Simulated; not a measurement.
A first try at the interaction energy of a dimer with the counterpoise correction of ClF, using the program's Python interface.

`dimer_clf.py`
```python
"""Binding of a ClF dimer at a trial geometry."""

import dft as az

FIRST = [
    ("F", (0.8143, 0.0, 0.0)),
    ("Cl", (-0.8143, 0.0, 0.0)),
]
SECOND = [
    ("F", (-3.6105, -2.2069, -2.9896)),
    ("Cl", (-3.4149, -1.8793, -1.4064)),
]

def energy(atoms, ghosts=()):
    molecule = az.Crystal.molecule()
    for symbol, xyz in atoms:
        molecule = molecule.atom(symbol, xyz)
    calc = (
        molecule.calculation()
        .basis("def2-SVP")
        .functional("b3lyp")
    )
    deck = calc.input()
    if ghosts:
        deck = deck.set(az.key.basis.gaussian.ghost_atoms, [{"symbol": s, "position_ang": list(xyz)} for s, xyz in ghosts])
    return az.Session.from_dict(deck).plan().execute().report["free_energy_ev"]

# ghost atoms carry the functions of the partner
both = energy(FIRST + SECOND)
alone = energy(FIRST) + energy(SECOND)
ghosted = energy(FIRST, SECOND) + energy(SECOND, FIRST)
print(f"dimer {both:.6f} eV")
print(f"interaction, uncorrected   {(both - alone):8.3f} eV")
print(f"interaction, counterpoise  {(both - ghosted):8.3f} eV")
print(f"basis-set superposition    {(alone - ghosted):8.3f} eV")
```

```console
$ python dimer_clf.py
Traceback (most recent call last):
  File "dimer_clf.py", line 29, in <module>
    both = energy(FIRST + SECOND)
  File "dimer_clf.py", line 20, in energy
    .basis("def2-SVP")
     ~~~~~^^^^^^^^^^^^
  ...
dft.errors.InputError: .basis: cutoff (an energy: a number in eV, or e.g. 30 * az.Ry) is a number, got 'def2-SVP'
```
(Library frames cut from the traceback.)

Find the fault and give the corrected script.

The fault: the basis name must go under gaussian=. The change:

```diff
--- before
+++ after
@@ -19,3 +19,3 @@
         molecule.calculation()
-        .basis("def2-SVP")
+        .basis(gaussian="def2-SVP")
         .functional("b3lyp")
```

After the fix:

Output of `python dimer_clf.py`:
```text
dimer -30462.390008 eV
interaction, uncorrected      0.011 eV
interaction, counterpoise     0.044 eV
basis-set superposition       0.033 eV
```

Notes:
- Total energies depend on the basis set; only differences at equal settings carry meaning.
- The dimer is a generated trial pose of unrelaxed monomers, not a minimum, so the figure is no binding energy, and the basis set is small.
- b3lyp holds the VWN-RPA fit, as in Gaussian; the form of ORCA and Turbomole is b3lyp5.
- This level lacks the dispersion part of the attraction (electrostatics and induction are there), which can decide the sign where the interaction is weak.
- Wall time of the script: 3.8 s on 1 thread of Arm Neoverse V1, with other jobs on the host, peak memory 0.17 GiB.

(Lines on the test bed's own set-up are left out of the output.)
